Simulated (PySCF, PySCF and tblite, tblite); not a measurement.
**C4H5N: conformers and averaged spectra**

Which conformers does C4H5N (`C=CCC#N`) populate, and what do their averaged NMR parameters look like?

Computed with tblite 0.8.0 (tight binding) and PySCF 2.14.0 (DFT, with response routines of our own); each step states its level. Atoms count from 0 throughout.

## 1. The starting structure

10 atoms, charge 0, multiplicity 1; geometry from: MMFF94s geometry.

Bonds of the start (Å): C0–C1 1.33, C0–H5 1.10, C0–H6 1.09, C1–C2 1.51, C1–H7 1.08, C2–C3 1.46, C2–H8 1.10, C2–H9 1.10, C3–N4 1.17.

## 2. GFN2-xTB relaxation, conformer 1

Job settings and geometry (Å):

```
{"job": {"xc": "GFN2-xTB", "basis": "xTB", "kind": "relax"}, "charge": 0, "multiplicity": 1}
C     -1.612200    -0.427000     0.193900
C     -0.461200    -0.269400    -0.461000
C      0.652100     0.655400    -0.019100
C      1.891600    -0.071900     0.208800
N      2.885600    -0.651900     0.409200
H     -2.378300    -1.117300    -0.175600
H     -1.853600     0.130700     1.096800
H     -0.275500    -0.849900    -1.352000
H      0.804700     1.399200    -0.810900
H      0.355600     1.206700     0.887400
```

Run with:

```bash
$ OMP_NUM_THREADS=1 python ens_run.py task.json out
```

One launch serves the whole session.

The log of the run:

```text
step      E/eV     max force
  0    -379.69390    3.109
  1    -379.50598    9.684
  2    -379.74786    0.821
  3    -379.75581    0.428
  4    -379.76417    0.418
  5    -379.76713    0.203
  6    -379.76835    0.090
  7    -379.76917    0.093
  8    -379.76966    0.077
  9    -379.76992    0.051
 10    -379.77013    0.041
 11    -379.77036    0.069
 12    -379.77059    0.060
 13    -379.77077    0.052
 14    -379.77092    0.043
 15    -379.77108    0.048
 16    -379.77121    0.044
 17    -379.77128    0.020
 18    -379.77128    0.020
 19    -379.77130    0.041
 20    -379.77136    0.018
 21    -379.77138    0.019
 22    -379.77141    0.020
 23    -379.77142    0.016
 24    -379.77145    0.022
 25    -379.77147    0.015
 26    -379.77149    0.013
 27    -379.77150    0.013
 28    -379.77151    0.016
 29    -379.77153    0.017
 30    -379.77155    0.011
 31    -379.77156    0.009
 32    -379.77157    0.012
 33    -379.77158    0.015
 34    -379.77159    0.013
 35    -379.77160    0.008
 36    -379.77161    0.008
 37    -379.77161    0.011
 38    -379.77162    0.016
 39    -379.77163    0.013
 40    -379.77164    0.005
 41    -379.77164    0.005
 42    -379.77164    0.006
 43    -379.77165    0.008
 44    -379.77165    0.007
 45    -379.77166    0.009
 46    -379.77167    0.011
 47    -379.77168    0.016
 48    -379.77171    0.020
 49    -379.77173    0.017
 50    -379.77175    0.010
 51    -379.77176    0.010
 52    -379.77177    0.013
 53    -379.77178    0.017
 54    -379.77180    0.016
 55    -379.77181    0.009
 56    -379.77182    0.009
 57    -379.77183    0.009
 58    -379.77183    0.010
 59    -379.77184    0.008
 60    -379.77185    0.008
 61    -379.77185    0.007
 62    -379.77186    0.009
 63    -379.77186    0.007
 64    -379.77187    0.004
 65    -379.77187    0.003
```

The energy fell by 0.078 eV, and the atoms moved 0.05 Å (root mean square).

**GFN2-xTB relaxation, conformer 2**

Job settings and geometry (Å):

```
{"job": {"xc": "GFN2-xTB", "basis": "xTB", "kind": "relax"}, "charge": 0, "multiplicity": 1}
C     -1.313500    -0.567300     0.553000
C     -0.145800    -0.830200    -0.030300
C      0.953300     0.127900    -0.422800
C      0.650800     1.553600    -0.157000
N      0.434000     2.665500     0.071900
H     -2.020300    -1.367000     0.791800
H     -1.640500     0.447100     0.799300
H      0.092200    -1.875100    -0.226400
H      1.872500    -0.155900     0.092800
H      1.126200     0.006100    -1.494800
```

The log of the run:

```text
step      E/eV     max force
  0    -379.67205    1.758
  1    -379.68596    3.399
  2    -379.71870    0.916
  3    -379.73115    0.497
  4    -379.73696    0.295
  5    -379.74108    0.256
  6    -379.74282    0.107
  7    -379.74410    0.124
  8    -379.74541    0.131
  9    -379.74619    0.097
 10    -379.74711    0.100
 11    -379.74839    0.115
 12    -379.74992    0.159
 13    -379.75105    0.113
 14    -379.75165    0.063
 15    -379.75204    0.060
 16    -379.75245    0.061
 17    -379.75282    0.053
 18    -379.75314    0.049
 19    -379.75349    0.054
 20    -379.75396    0.082
 21    -379.75445    0.074
 22    -379.75476    0.047
 23    -379.75489    0.027
 24    -379.75489    0.027
 25    -379.75493    0.023
 26    -379.75499    0.066
 27    -379.75497    0.106
 28    -379.75501    0.010
 29    -379.75502    0.009
 30    -379.75503    0.012
 31    -379.75503    0.008
 32    -379.75503    0.003
```

Relaxing gained 0.083 eV and moved the atoms by 0.07 Å on average (rms).

## 3. DFT optimisation, start 1: PBE0-D3(BJ)/def2-SVP

Job settings and geometry (Å):

```
{"job": {"kind": "geom", "xc": "PBE0", "basis": "def2-SVP", "d3": "d3bj", "grid": 1, "maxiter": 40}, "charge": 0, "multiplicity": 1}
C     -1.585288    -0.437198     0.197743
C     -0.460446    -0.266176    -0.468529
C      0.632066     0.672426    -0.036305
C      1.843294    -0.067535     0.225337
N      2.793770    -0.668762     0.427500
H     -2.345899    -1.118652    -0.141640
H     -1.797748     0.099280     1.108481
H     -0.260782    -0.817259    -1.377623
H      0.844470     1.398157    -0.828957
H      0.345446     1.210373     0.871464
```

The log of the run:

```text
step      E/eV     max force
  0     -5707.16686   1.9034
  1     -5707.21718   0.1253
  2     -5707.21690   0.2320
  3     -5707.21785   0.0341
  4     -5707.21790   0.0140
```

It took 12 s on 1 thread of Arm Neoverse V1, shared host; peak memory 0.37 GiB.

Gain 0.051 eV; displacement 0.06 Å root mean square.

## 4. DFT optimisation, start 2: PBE0-D3(BJ)/def2-SVP

Job settings and geometry (Å):

```
{"job": {"kind": "geom", "xc": "PBE0", "basis": "def2-SVP", "d3": "d3bj", "grid": 1, "maxiter": 40}, "charge": 0, "multiplicity": 1}
C     -1.287478    -0.535124     0.538800
C     -0.139165    -0.857591    -0.023300
C      0.936692     0.116595    -0.423417
C      0.953796     1.315402     0.376188
N      0.973432     2.268598     1.006409
H     -2.015194    -1.283646     0.800526
H     -1.547282     0.486937     0.760059
H      0.104653    -1.889978    -0.238173
H      1.917569    -0.365898    -0.339834
H      0.798423     0.405043    -1.472038
```

The log of the run:

```text
step      E/eV     max force
  0     -5707.15972   1.8793
  1     -5707.22830   0.2056
  2     -5707.23452   0.5558
  3     -5707.24482   0.4881
  4     -5707.25163   0.1907
  5     -5707.25568   0.2001
  6     -5707.25736   0.0612
  7     -5707.25779   0.0993
  8     -5707.25791   0.0596
  9     -5707.25798   0.0142
```

Wall time 24 s (1 thread of Arm Neoverse V1, shared host); peak memory 0.37 GiB.

The energy fell by 0.098 eV, and the atoms moved 0.27 Å (root mean square).

## 5. Shieldings, conformer 1: PBE0/pcSseg-1

Job settings and geometry (Å):

```
{"job": {"xc": "PBE0", "basis": "pcSseg-1", "kind": "nmr", "pop": true}, "charge": 0, "multiplicity": 1}
C     -1.623753    -0.419020     0.185712
C     -0.464002    -0.290117    -0.454455
C      0.636921     0.639423    -0.021258
C      1.899497    -0.056635     0.214356
N      2.893197    -0.622105     0.390104
H     -2.397944    -1.098952    -0.177569
H     -1.844545     0.148916     1.095091
H     -0.265550    -0.878935    -1.356857
H      0.820167     1.405225    -0.795761
H      0.354894     1.176855     0.898106
```

The log of the run:

```text
coarse grid: 8512 points
cycle   1  E = -209.7794486393  dE =  5.036e-01  |g| = 4.483e-01  |ddm| = 2.812e+00
cycle   2  E = -209.6254719976  dE =  1.540e-01  |g| = 9.558e-01  |ddm| = 1.077e+00
cycle   3  E = -209.8284548428  dE = -2.030e-01  |g| = 1.085e-01  |ddm| = 7.114e-01
cycle   4  E = -209.8312404065  dE = -2.786e-03  |g| = 3.015e-02  |ddm| = 9.739e-02
cycle   5  E = -209.8314553936  dE = -2.150e-04  |g| = 6.175e-03  |ddm| = 2.932e-02
cycle   6  E = -209.8314649283  dE = -9.535e-06  |g| = 1.057e-03  |ddm| = 6.202e-03
final grid: 82688 points
cycle   7  E = -209.8610722333  dE = -1.695e-05  |g| = 5.517e-03  |ddm| = 1.928e-02
cycle   8  E = -209.8610708070  dE =  1.426e-06  |g| = 6.055e-03  |ddm| = 9.195e-03
cycle   9  E = -209.8610800828  dE = -9.276e-06  |g| = 1.108e-03  |ddm| = 4.932e-03
cycle  10  E = -209.8610803806  dE = -2.978e-07  |g| = 2.076e-04  |ddm| = 8.633e-04
cycle  11  E = -209.8610803874  dE = -6.752e-09  |g| = 1.299e-04  |ddm| = 2.025e-04
cycle  12  E = -209.8610803906  dE = -3.279e-09  |g| = 4.130e-05  |ddm| = 9.518e-05
cycle  13  E = -209.8610803910  dE = -3.837e-10  |g| = 4.049e-06  |ddm| = 3.545e-05
converged SCF energy = -209.8610803910

GIAO shielding tensors (ppm)
atom      isotropic    diamagn.    paramagn.     s11        s22        s33       span
  0 C       55.553     254.298    -198.746    -59.899     72.377    154.180    214.078
  1 C       47.055     255.699    -208.645    -74.434     60.276    155.322    229.756
  2 C      159.950     247.242     -87.292    146.217    157.429    176.203     29.986
  3 C       63.111     260.457    -197.346    -52.659    -50.687    292.678    345.336
  4 N      -40.413     338.879    -379.292   -214.990   -203.002    296.752    511.742
  5 H       25.706      28.941      -3.235     22.934     24.862     29.321      6.387
  6 H       25.729      30.440      -4.711     22.309     25.335     29.543      7.233
  7 H       25.333      30.770      -5.436     23.347     24.635     28.019      4.672
  8 H       28.303      27.464       0.839     24.141     27.226     33.541      9.400
  9 H       28.597      29.088      -0.491     24.867     28.160     32.763      7.895
```

Wall time 6 s (1 thread of Arm Neoverse V1, shared host); peak memory 0.53 GiB.

Key values: HOMO -8.28 eV, LUMO -0.44 eV; dipole 3.98 D.

## 6. Single-point energy, conformer 1: PBE0/def2-TZVP

The job, as its differences from that of step 5:

```diff
@@ -1,2 +1,2 @@
-{"job": {"xc": "PBE0", "basis": "pcSseg-1", "kind": "nmr", "pop": true}, "charge": 0, "multiplicity": 1}
+{"job": {"xc": "PBE0", "basis": "def2-TZVP", "kind": "sp"}, "charge": 0, "multiplicity": 1}
 C     -1.623753    -0.419020     0.185712
```

The log of the run:

```text
coarse grid: 8512 points
cycle   1  E = -209.9178415208  dE =  4.969e-01  |g| = 4.659e-01  |ddm| = 2.407e+00
cycle   2  E = -209.7619786188  dE =  1.559e-01  |g| = 9.689e-01  |ddm| = 1.374e+00
cycle   3  E = -209.9685569541  dE = -2.066e-01  |g| = 1.267e-01  |ddm| = 9.612e-01
cycle   4  E = -209.9722105237  dE = -3.654e-03  |g| = 3.593e-02  |ddm| = 1.027e-01
cycle   5  E = -209.9725155028  dE = -3.050e-04  |g| = 7.408e-03  |ddm| = 3.367e-02
cycle   6  E = -209.9725289383  dE = -1.344e-05  |g| = 1.295e-03  |ddm| = 7.895e-03
cycle   7  E = -209.9725291618  dE = -2.235e-07  |g| = 8.435e-04  |ddm| = 1.495e-03
final grid: 82688 points
cycle   8  E = -209.9613554113  dE = -3.635e-05  |g| = 5.655e-03  |ddm| = 6.466e-02
cycle   9  E = -209.9613554821  dE = -7.082e-08  |g| = 5.536e-03  |ddm| = 9.388e-03
cycle  10  E = -209.9613631306  dE = -7.648e-06  |g| = 6.881e-04  |ddm| = 4.037e-03
cycle  11  E = -209.9613632279  dE = -9.737e-08  |g| = 3.070e-04  |ddm| = 7.971e-04
cycle  12  E = -209.9613632495  dE = -2.157e-08  |g| = 8.311e-05  |ddm| = 2.426e-04
cycle  13  E = -209.9613632508  dE = -1.335e-09  |g| = 3.600e-05  |ddm| = 6.529e-05
cycle  14  E = -209.9613632511  dE = -2.530e-10  |g| = 1.166e-05  |ddm| = 2.960e-05
converged SCF energy = -209.9613632511
```

Run time: 5 s. Hardware: 1 thread of Arm Neoverse V1, shared host; peak memory 0.75 GiB.

This run: HOMO -8.26 eV, LUMO -0.50 eV; dipole 4.02 D.

## 7. Shieldings, conformer 2: PBE0/pcSseg-1

Job settings and geometry (Å):

```
{"job": {"xc": "PBE0", "basis": "pcSseg-1", "kind": "nmr", "pop": false}, "charge": 0, "multiplicity": 1}
C     -1.243990    -0.554540     0.639648
C     -0.187295    -0.834421    -0.119782
C      0.973814     0.085350    -0.385863
C      0.876403     1.380310     0.275296
N      0.781897     2.402749     0.808283
H     -2.043628    -1.285816     0.777578
H     -1.347067     0.409473     1.146974
H     -0.111077    -1.808256    -0.615751
H      1.917101    -0.393379    -0.069875
H      1.079288     0.258868    -1.471288
```

The log of the run:

```text
coarse grid: 8512 points
cycle   1  E = -209.7809656400  dE =  5.093e-01  |g| = 4.441e-01  |ddm| = 2.857e+00
cycle   2  E = -209.6334213625  dE =  1.475e-01  |g| = 9.342e-01  |ddm| = 1.099e+00
cycle   3  E = -209.8294640621  dE = -1.960e-01  |g| = 1.156e-01  |ddm| = 7.261e-01
cycle   4  E = -209.8325880881  dE = -3.124e-03  |g| = 3.150e-02  |ddm| = 1.062e-01
cycle   5  E = -209.8328031442  dE = -2.151e-04  |g| = 9.533e-03  |ddm| = 3.009e-02
cycle   6  E = -209.8328242802  dE = -2.114e-05  |g| = 3.132e-03  |ddm| = 9.177e-03
cycle   7  E = -209.8328266229  dE = -2.343e-06  |g| = 7.062e-04  |ddm| = 2.613e-03
final grid: 82688 points
cycle   8  E = -209.8620134982  dE = -1.722e-05  |g| = 5.474e-03  |ddm| = 1.980e-02
cycle   9  E = -209.8620129726  dE =  5.256e-07  |g| = 5.755e-03  |ddm| = 9.233e-03
cycle  10  E = -209.8620212764  dE = -8.304e-06  |g| = 8.667e-04  |ddm| = 4.621e-03
cycle  11  E = -209.8620214460  dE = -1.695e-07  |g| = 2.217e-04  |ddm| = 6.823e-04
cycle  12  E = -209.8620214546  dE = -8.605e-09  |g| = 1.095e-04  |ddm| = 2.036e-04
cycle  13  E = -209.8620214569  dE = -2.284e-09  |g| = 3.878e-05  |ddm| = 9.472e-05
cycle  14  E = -209.8620214572  dE = -3.640e-10  |g| = 5.455e-06  |ddm| = 3.119e-05
converged SCF energy = -209.8620214572

GIAO shielding tensors (ppm)
atom      isotropic    diamagn.    paramagn.     s11        s22        s33       span
  0 C       56.966     255.151    -198.185    -61.648     66.982    165.564    227.211
  1 C       50.207     256.021    -205.814    -71.343     62.845    159.121    230.464
  2 C      161.411     248.955     -87.543    147.522    157.405    179.307     31.784
  3 C       63.757     260.987    -197.230    -50.253    -50.176    291.701    341.954
  4 N      -47.617     339.463    -387.080   -228.601   -208.179    293.928    522.529
  5 H       25.512      29.118      -3.605     22.882     24.826     28.829      5.947
  6 H       25.114      31.625      -6.511     22.338     24.163     28.841      6.503
  7 H       25.555      30.401      -4.846     23.551     25.597     27.517      3.966
  8 H       28.393      27.508       0.885     23.799     27.338     34.042     10.243
  9 H       28.387      27.921       0.466     23.798     27.326     34.037     10.240
```

It took 5 s on 1 thread of Arm Neoverse V1, shared host; peak memory 0.53 GiB.

Key values: HOMO -8.10 eV, LUMO -0.17 eV; dipole 3.83 D.

## 8. Single-point energy, conformer 2: PBE0/def2-TZVP

The job, as its differences from that of step 7:

```diff
@@ -1,2 +1,2 @@
-{"job": {"xc": "PBE0", "basis": "pcSseg-1", "kind": "nmr", "pop": false}, "charge": 0, "multiplicity": 1}
+{"job": {"xc": "PBE0", "basis": "def2-TZVP", "kind": "sp"}, "charge": 0, "multiplicity": 1}
 C     -1.243990    -0.554540     0.639648
```

The log of the run:

```text
coarse grid: 8512 points
cycle   1  E = -209.9192663563  dE =  5.025e-01  |g| = 4.620e-01  |ddm| = 2.419e+00
cycle   2  E = -209.7703658706  dE =  1.489e-01  |g| = 9.461e-01  |ddm| = 1.459e+00
cycle   3  E = -209.9693914789  dE = -1.990e-01  |g| = 1.338e-01  |ddm| = 1.034e+00
cycle   4  E = -209.9734190842  dE = -4.028e-03  |g| = 3.813e-02  |ddm| = 1.074e-01
cycle   5  E = -209.9737449287  dE = -3.258e-04  |g| = 1.000e-02  |ddm| = 3.533e-02
cycle   6  E = -209.9737674965  dE = -2.257e-05  |g| = 3.459e-03  |ddm| = 9.399e-03
cycle   7  E = -209.9737703029  dE = -2.806e-06  |g| = 8.962e-04  |ddm| = 2.454e-03
final grid: 82688 points
cycle   8  E = -209.9623675829  dE = -3.721e-05  |g| = 5.776e-03  |ddm| = 6.694e-02
cycle   9  E = -209.9623663137  dE =  1.269e-06  |g| = 6.130e-03  |ddm| = 1.036e-02
cycle  10  E = -209.9623754928  dE = -9.179e-06  |g| = 1.056e-03  |ddm| = 4.913e-03
cycle  11  E = -209.9623757288  dE = -2.359e-07  |g| = 3.495e-04  |ddm| = 7.591e-04
cycle  12  E = -209.9623757527  dE = -2.391e-08  |g| = 1.501e-04  |ddm| = 3.236e-04
cycle  13  E = -209.9623757568  dE = -4.152e-09  |g| = 5.397e-05  |ddm| = 1.477e-04
cycle  14  E = -209.9623757575  dE = -6.893e-10  |g| = 7.663e-06  |ddm| = 3.693e-05
converged SCF energy = -209.9623757575
```

Wall time 5.1 s (1 thread of Arm Neoverse V1, shared host); peak memory 0.77 GiB.

This run: HOMO -8.09 eV, LUMO -0.25 eV; dipole 3.91 D.

## 9. The ensemble: properties at PBE0/pcSseg-1

Job settings and geometry (Å):

```
{"job": {"study": "conf", "smiles": "C=CCC#N", "search": {"seed": 3331, "n_embed": 90, "ff_keep": 14, "window": 4.0, "nmax": 5, "temps": [150, 200, 250, 298.15, 400], "t_ref": 298.15, "order": 0.0005, "geom": true}, "level": {"nmr": {"xc": "PBE0", "basis": "pcSseg-1"}, "sp": {"xc": "PBE0", "basis": "def2-TZVP"}}, "kind": "conf"}, "charge": 0, "multiplicity": 1}
C     -1.243990    -0.554540     0.639648
C     -0.187295    -0.834421    -0.119782
C      0.973814     0.085350    -0.385863
C      0.876403     1.380310     0.275296
N      0.781897     2.402749     0.808283
H     -2.043628    -1.285816     0.777578
H     -1.347067     0.409473     1.146974
H     -0.111077    -1.808256    -0.615751
H      1.917101    -0.393379    -0.069875
H      1.079288     0.258868    -1.471288
```

The log of the run:

```text
conformer  sym    E(xTB)   E(DFT)   G(298.15 K)  weight  dipole/D
    1     C1      0.000    0.803    0.527   0.2914    4.015
    2     Cs      0.268    0.000    0.000   0.7086    3.910

mean shielding (ppm) by class
class atoms           150 K      200 K      250 K   298.15 K      400 K
  0 C  0             56.841      56.73     56.631     56.554     56.439
  1 C  1             49.929      49.68      49.46     49.289     49.032
  2 C  2            161.283    161.167    161.065    160.986    160.866
  3 C  3               63.7     63.649     63.604     63.569     63.516
  4 N  4            -46.982    -46.413     -45.91    -45.518    -44.931
  5 H  5             25.529     25.545     25.558     25.569     25.584
  6 H  6             25.168     25.217      25.26     25.293     25.343
  7 H  7             25.536     25.518     25.503     25.491     25.472
  8 H  8,9           28.395       28.4     28.404     28.407     28.412
```

Run time: 22 s. Hardware: 1 thread of Arm Neoverse V1, shared host. This counts the runs that the step sums up.

The search (ETKDG and KDG, MMFF94s, GFN2-xTB) embedded 90 structures, kept 2 distinct ones after the force field and 2 after xTB; 2 were carried on (window 4.0 kcal/mol at the search's own energies). Energies: PBE0/def2-TZVP with D3(BJ).

Conformer by conformer (298 K):

```csv
no.,group,mirror pair,ΔE xTB,ΔE DFT,ΔG,weight (%),μ (D),C0–C1–C2–C3 (°),"A, B, C (GHz)"
1,C1,yes,0.00,0.80,0.53,29.1,4.01,123,"19.39, 2.63, 2.51"
2,Cs,no,0.27,0.00,0.00,70.9,3.91,0,"11.45, 3.70, 2.84"
```

Energies in kcal/mol. ΔG holds xTB vibrations and rotation, symmetry numbers and mirror pairs.

Weights (%) by temperature:

```
no.  150 K  200 K  250 K  298 K  400 K
  2   91.2   83.3   76.3   70.9   62.7
  1    8.8   16.7   23.7   29.1   37.3
```

How the weights hang on the way they are made:

```csv
scheme,2,1,mean μ (D)
DFT free energy,71,29,3.94
"DFT energy, symmetry counted",66,34,3.95
DFT energy alone,80,20,3.93
"xTB energy, symmetry counted",24,76,3.99
xTB free energy,29,71,3.98
lowest conformer only,100,0,3.91
equal weights,50,50,3.96
conformers found from three starts alone,0,100,4.01
```

Shifts against references run at the same level (1H TMS 31.27, 13C TMS 184.4, 15N NH3 265.7 ppm of shielding), by class of atoms, at 298 K:

```
 atoms                         environment  no. 2  no. 1  average
    C1                           alkene CH  134.2  137.4    135.1
    C0                terminal =CH2 carbon  127.4  128.9    127.9
    C3                      nitrile carbon  120.7  121.3    120.8
    C2                     allylic sp3 CH2   23.0   24.5     23.4
    H6  hydrogen on a terminal =CH2 carbon   6.15   5.54     5.97
    H7            hydrogen on an alkene CH   5.71   5.93     5.78
    H5  hydrogen on a terminal =CH2 carbon   5.75   5.56     5.70
H8, H9      hydrogen on an allylic sp3 CH2   2.88   2.82     2.86
    N4                    nitrile nitrogen  313.3  306.1    311.2
```

Effective distances for nuclear Overhauser effects, ⟨r⁻⁶⟩^(−1/6) over all pairs of two classes (Å): H5···H6 1.87; H5···H7 2.44; H7···H8 2.59; H6···H7 3.09; H6···H8 3.10; H5···H8 4.06.

[end of part 1 of 3]
